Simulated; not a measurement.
Input (B3LYP-D3(BJ)/def2-TZVP):

Input:
```yaml
crystal:
  periodic: [false, false, false]
  atoms:
    - {symbol: C, position_ang: [-0.04566875, -0.39730660, 0.75842068]}
    - {symbol: N, position_ang: [-0.06068296, 0.82151507, 0.08928388]}
    - {symbol: C, position_ang: [-0.09709549, -0.43786549, -0.70192434]}
    - {symbol: H, position_ang: [0.80979662, 1.34633935, 0.06235923]}
    - {symbol: H, position_ang: [-1.03269690, -0.61561274, -1.21833865]}
    - {symbol: H, position_ang: [0.71084104, -0.74816657, 1.44822405]}
    - {symbol: H, position_ang: [0.79342538, -0.72213289, -1.25620991]}
basis:
  gaussian:
    orbitals: def2-TZVP
hamiltonian:
  xc: b3lyp
  dispersion: d3bj
magnetization: {spin_polarized: true, initial_magnetization: 1}
phonons: {temperatures: {t_min: 298.15, t_max: 298.15, t_step: 100}}
```

Output:

```
Functional definition: B3LYP
integrals: 0.03 GiB planned
691 factors; their error is unknown
mean field: 0.40 GiB planned
mean field evaluation 1: about -3621.1365 eV, gradient 3.7e1 eV
mean field evaluation 2: about -3615.6070 eV, gradient 5.1e1 eV
mean field evaluation 4: about -3627.2921 eV, gradient 3.9e0 eV
mean field evaluation 8: about -3627.3379 eV, gradient 5.0e-2 eV
mean field evaluation 16: about -3627.3379 eV, gradient 4.7e-5 eV
mean field -3627.33789616 eV, -133.3022089860 hartree, gradient 4.7e-5 eV, S^2 0.753322; 0 other end points of the search recorded, 0 dependent functions left out
the calculation of the forces begins
reference -3627.33810271 eV, -133.3022165764 hartree; 12, 11 occupied and 105, 106 virtual orbitals, 691 factors
these checks for a lower state are left out or cut short: stability, starts, cluster_reference, orbital_swaps, neighbouring_geometries, increment
integrals: 0.03 GiB planned
691 factors; their error is unknown
mean field: 0.40 GiB planned
mean field -3627.33781199 eV, -133.3022058929 hartree, gradient 2.3e-6 eV, S^2 0.753324; 0 other end points of the search recorded, 0 dependent functions left out
the calculation of the forces begins
reference -3627.33801848 eV, -133.3022134811 hartree; 12, 11 occupied and 105, 106 virtual orbitals, 691 factors
these checks for a lower state are left out or cut short: stability, starts, cluster_reference, orbital_swaps, neighbouring_geometries, increment
integrals: 0.03 GiB planned
691 factors; their error is unknown
mean field: 0.40 GiB planned
mean field -3627.33781131 eV, -133.3022058676 hartree, gradient 2.3e-6 eV, S^2 0.753320; 0 other end points of the search recorded, 0 dependent functions left out
the calculation of the forces begins
reference -3627.33801791 eV, -133.3022134602 hartree; 12, 11 occupied and 105, 106 virtual orbitals, 691 factors
these checks for a lower state are left out or cut short: stability, starts, cluster_reference, orbital_swaps, neighbouring_geometries, increment
integrals: 0.03 GiB planned
691 factors; their error is unknown
mean field: 0.40 GiB planned
mean field evaluation 32: about -3627.3533 eV, gradient 3.8e-1 eV
mean field -3627.33778954 eV, -133.3022050677 hartree, gradient 2.3e-6 eV, S^2 0.753321; 0 other end points of the search recorded, 0 dependent functions left out
the calculation of the forces begins
reference -3627.33799612 eV, -133.3022126595 hartree; 12, 11 occupied and 105, 106 virtual orbitals, 691 factors
these checks for a lower state are left out or cut short: stability, starts, cluster_reference, orbital_swaps, neighbouring_geometries, increment
integrals: 0.03 GiB planned
691 factors; their error is unknown
mean field: 0.40 GiB planned
mean field -3627.33779439 eV, -133.3022052460 hartree, gradient 2.3e-6 eV, S^2 0.753324; 0 other end points of the search recorded, 0 dependent functions left out
the calculation of the forces begins
reference -3627.33800090 eV, -133.3022128350 hartree; 12, 11 occupied and 105, 106 virtual orbitals, 691 factors
these checks for a lower state are left out or cut short: stability, starts, cluster_reference, orbital_swaps, neighbouring_geometries, increment
integrals: 0.03 GiB planned
691 factors; their error is unknown
mean field: 0.40 GiB planned
mean field -3627.33773789 eV, -133.3022031695 hartree, gradient 2.3e-6 eV, S^2 0.753325; 0 other end points of the search recorded, 0 dependent functions left out
the calculation of the forces begins
reference -3627.33794439 eV, -133.3022107583 hartree; 12, 11 occupied and 105, 106 virtual orbitals, 691 factors
these checks for a lower state are left out or cut short: stability, starts, cluster_reference, orbital_swaps, neighbouring_geometries, increment
integrals: 0.03 GiB planned
[...]
the calculation of the forces begins
reference -3627.33809303 eV, -133.3022162206 hartree; 12, 11 occupied and 105, 106 virtual orbitals, 691 factors
these checks for a lower state are left out or cut short: stability, starts, cluster_reference, orbital_swaps, neighbouring_geometries, increment
integrals: 0.03 GiB planned
691 factors; their error is unknown
mean field: 0.40 GiB planned
mean field -3627.33784936 eV, -133.3022072659 hartree, gradient 2.3e-6 eV, S^2 0.753321; 0 other end points of the search recorded, 0 dependent functions left out
the calculation of the forces begins
reference -3627.33805583 eV, -133.3022148537 hartree; 12, 11 occupied and 105, 106 virtual orbitals, 691 factors
these checks for a lower state are left out or cut short: stability, starts, cluster_reference, orbital_swaps, neighbouring_geometries, increment
integrals: 0.03 GiB planned
691 factors; their error is unknown
mean field: 0.40 GiB planned
mean field evaluation 224: about -3627.3379 eV, gradient 3.3e-4 eV
mean field -3627.33787289 eV, -133.3022081308 hartree, gradient 2.3e-6 eV, S^2 0.753324; 0 other end points of the search recorded, 0 dependent functions left out
the calculation of the forces begins
reference -3627.33807951 eV, -133.3022157238 hartree; 12, 11 occupied and 105, 106 virtual orbitals, 691 factors
these checks for a lower state are left out or cut short: stability, starts, cluster_reference, orbital_swaps, neighbouring_geometries, increment
integrals: 0.03 GiB planned
691 factors; their error is unknown
mean field: 0.40 GiB planned
mean field -3627.33784724 eV, -133.3022071884 hartree, gradient 2.3e-6 eV, S^2 0.753320; 0 other end points of the search recorded, 0 dependent functions left out
the calculation of the forces begins
reference -3627.33805385 eV, -133.3022147810 hartree; 12, 11 occupied and 105, 106 virtual orbitals, 691 factors
these checks for a lower state are left out or cut short: stability, starts, cluster_reference, orbital_swaps, neighbouring_geometries, increment
integrals: 0.03 GiB planned
691 factors; their error is unknown
mean field: 0.40 GiB planned
mean field -3627.33783838 eV, -133.3022068627 hartree, gradient 2.3e-6 eV, S^2 0.753324; 0 other end points of the search recorded, 0 dependent functions left out
the calculation of the forces begins
reference -3627.33804487 eV, -133.3022144508 hartree; 12, 11 occupied and 105, 106 virtual orbitals, 691 factors
these checks for a lower state are left out or cut short: stability, starts, cluster_reference, orbital_swaps, neighbouring_geometries, increment
integrals: 0.03 GiB planned
691 factors; their error is unknown
mean field: 0.40 GiB planned
mean field -3627.33786853 eV, -133.3022079707 hartree, gradient 2.3e-6 eV, S^2 0.753322; 0 other end points of the search recorded, 0 dependent functions left out
the calculation of the forces begins
reference -3627.33807503 eV, -133.3022155592 hartree; 12, 11 occupied and 105, 106 virtual orbitals, 691 factors
these checks for a lower state are left out or cut short: stability, starts, cluster_reference, orbital_swaps, neighbouring_geometries, increment
integrals: 0.03 GiB planned
691 factors; their error is unknown
mean field: 0.40 GiB planned
mean field -3627.33788171 eV, -133.3022084548 hartree, gradient 2.3e-6 eV, S^2 0.753322; 0 other end points of the search recorded, 0 dependent functions left out
the calculation of the forces begins
reference -3627.33808830 eV, -133.3022160471 hartree; 12, 11 occupied and 105, 106 virtual orbitals, 691 factors
these checks for a lower state are left out or cut short: stability, starts, cluster_reference, orbital_swaps, neighbouring_geometries, increment
integrals: 0.03 GiB planned
691 factors; their error is unknown
mean field: 0.40 GiB planned
mean field evaluation 256: about -3627.3534 eV, gradient 3.6e-1 eV
mean field -3627.33786307 eV, -133.3022077701 hartree, gradient 2.3e-6 eV, S^2 0.753323; 0 other end points of the search recorded, 0 dependent functions left out
the calculation of the forces begins
reference -3627.33806968 eV, -133.3022153626 hartree; 12, 11 occupied and 105, 106 virtual orbitals, 691 factors
these checks for a lower state are left out or cut short: stability, starts, cluster_reference, orbital_swaps, neighbouring_geometries, increment
integrals: 0.03 GiB planned
691 factors; their error is unknown
mean field: 0.40 GiB planned
mean field -3627.33782950 eV, -133.3022065362 hartree, gradient 2.3e-6 eV, S^2 0.753321; 0 other end points of the search recorded, 0 dependent functions left out
the calculation of the forces begins
reference -3627.33803599 eV, -133.3022141244 hartree; 12, 11 occupied and 105, 106 virtual orbitals, 691 factors
these checks for a lower state are left out or cut short: stability, starts, cluster_reference, orbital_swaps, neighbouring_geometries, increment
integrals: 0.03 GiB planned
691 factors; their error is unknown
mean field: 0.40 GiB planned
mean field -3627.33782313 eV, -133.3022063023 hartree, gradient 2.3e-6 eV, S^2 0.753323; 0 other end points of the search recorded, 0 dependent functions left out
the calculation of the forces begins
reference -3627.33802973 eV, -133.3022138944 hartree; 12, 11 occupied and 105, 106 virtual orbitals, 691 factors
these checks for a lower state are left out or cut short: stability, starts, cluster_reference, orbital_swaps, neighbouring_geometries, increment
integrals: 0.03 GiB planned
691 factors; their error is unknown
mean field: 0.40 GiB planned
mean field -3627.33781622 eV, -133.3022060481 hartree, gradient 2.3e-6 eV, S^2 0.753321; 0 other end points of the search recorded, 0 dependent functions left out
the calculation of the forces begins
reference -3627.33802271 eV, -133.3022136367 hartree; 12, 11 occupied and 105, 106 virtual orbitals, 691 factors
these checks for a lower state are left out or cut short: stability, starts, cluster_reference, orbital_swaps, neighbouring_geometries, increment
integrals: 0.03 GiB planned
691 factors; their error is unknown
mean field: 0.40 GiB planned
mean field evaluation 288: about -3627.3379 eV, gradient 7.5e-3 eV
mean field -3627.33787240 eV, -133.3022081126 hartree, gradient 2.3e-6 eV, S^2 0.753323; 0 other end points of the search recorded, 0 dependent functions left out
the calculation of the forces begins
reference -3627.33807891 eV, -133.3022157020 hartree; 12, 11 occupied and 105, 106 virtual orbitals, 691 factors
these checks for a lower state are left out or cut short: stability, starts, cluster_reference, orbital_swaps, neighbouring_geometries, increment
integrals: 0.03 GiB planned
691 factors; their error is unknown
mean field: 0.40 GiB planned
mean field -3627.33788450 eV, -133.3022085576 hartree, gradient 2.3e-6 eV, S^2 0.753322; 0 other end points of the search recorded, 0 dependent functions left out
the calculation of the forces begins
reference -3627.33809107 eV, -133.3022161489 hartree; 12, 11 occupied and 105, 106 virtual orbitals, 691 factors
these checks for a lower state are left out or cut short: stability, starts, cluster_reference, orbital_swaps, neighbouring_geometries, increment
integrals: 0.03 GiB planned
691 factors; their error is unknown
mean field: 0.40 GiB planned
mean field -3627.33784654 eV, -133.3022071626 hartree, gradient 2.3e-6 eV, S^2 0.753321; 0 other end points of the search recorded, 0 dependent functions left out
the calculation of the forces begins
reference -3627.33805304 eV, -133.3022147511 hartree; 12, 11 occupied and 105, 106 virtual orbitals, 691 factors
these checks for a lower state are left out or cut short: stability, starts, cluster_reference, orbital_swaps, neighbouring_geometries, increment
integrals: 0.03 GiB planned
691 factors; their error is unknown
mean field: 0.40 GiB planned
mean field -3627.33787103 eV, -133.3022080624 hartree, gradient 2.3e-6 eV, S^2 0.753324; 0 other end points of the search recorded, 0 dependent functions left out
the calculation of the forces begins
reference -3627.33807762 eV, -133.3022156546 hartree; 12, 11 occupied and 105, 106 virtual orbitals, 691 factors
Total energy: -3627.49378126 eV, -133.3079376578 hartree
Atom 0 at    -0.045669    -0.397307     0.758421 Å, force     0.000109    -0.000090     0.000210 eV/Å
Atom 1 at    -0.060683     0.821515     0.089284 Å, force    -0.000376    -0.000261    -0.000337 eV/Å
Atom 2 at    -0.097095    -0.437865    -0.701924 Å, force     0.000011     0.000396     0.000268 eV/Å
Atom 3 at     0.809797     1.346339     0.062359 Å, force     0.000237    -0.000011    -0.000032 eV/Å
Atom 4 at    -1.032697    -0.615613    -1.218339 Å, force    -0.000032     0.000004    -0.000073 eV/Å
Atom 5 at     0.710841    -0.748167     1.448224 Å, force    -0.000006    -0.000044    -0.000041 eV/Å
Atom 6 at     0.793425    -0.722133    -1.256210 Å, force     0.000058     0.000006     0.000005 eV/Å
Dipole moment:     0.395569    -0.060242    -0.126064 e Å
Vibrations: 732.11 787.72 880.37 907.34 980.11 1070.45 1101.22 1188.86 1220.37 1335.77 1515.60 3089.20 3168.72 3176.10 3447.75 cm⁻¹, zero-point energy 1.525110 eV
```

It need not be the lowest isomer of its formula.
